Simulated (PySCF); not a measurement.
**Predicted spectroscopic data**

- couplings computed with B3LYP/pcJ-1 (spin–dipole term left out of most H,H and C,H couplings)
- structure optimised with PBE0-D3(BJ)/def2-SVP
- σ from GIAO-PBE0/pcSseg-1
- code: PySCF 2.14
- no solvent, rapidly exchanging positions averaged, no relativistic terms, single conformer

Referencing at the same level of theory: ¹H, ¹³C vs TMS. Multiplet labels drop J under 1 Hz and among equivalent protons, and merge close values. Unscaled 3J(H,H) run several per cent high. Shifts are as computed. Against solution values, carbons near 30 ppm lie about +2 ppm off and those near 130 ppm about +5 ppm. Of 1211 compounds with measured shifts, 218 miss one by over three times the rms of a fit or turn the order of signals round; such compounds aren't used in these exercises.

**1.** SMILES C/C=C(/C)C=O, C$_{5}$H$_{8}$O. ¹H NMR (500 MHz, computed): δ 10.26 (s, 1H), 6.58 (qq, J = 9.1, 2.0 Hz, 1H), 2.21 (dq, J = 9.1, 2.1 Hz, 3H), 1.76 (quint, J = 2.1 Hz, 3H). ¹³C{¹H} NMR (computed): δ 190.6, 151.4, 144.0, 20.6, 14.6.

**2.** `C1C[C@@H]2O[C@@H]2C1`, C$_{5}$H$_{8}$O. ¹H NMR (500 MHz, computed): δ 2.99 (m, 2H), 1.86 (m, 2H), 1.40 (m, 1H), 1.23 (m, 1H), 1.19 (m, 2H). ¹³C{¹H} NMR (computed): δ 54.1 (CH), 29.5 (CH2), 20.4 (CH2).

Wall time of the runs with 14 atoms in the input: PBE0/pcSseg-1 NMR shielding (2 runs), 11 to 12 s each; B3LYP/pcJ-1 indirect spin-spin coupling (2 runs), 29 to 36 s each. They ran on one thread of Arm Neoverse V1 (where recorded). Each time covers all that its run computed. Some hosts were shared, so the times are rough.
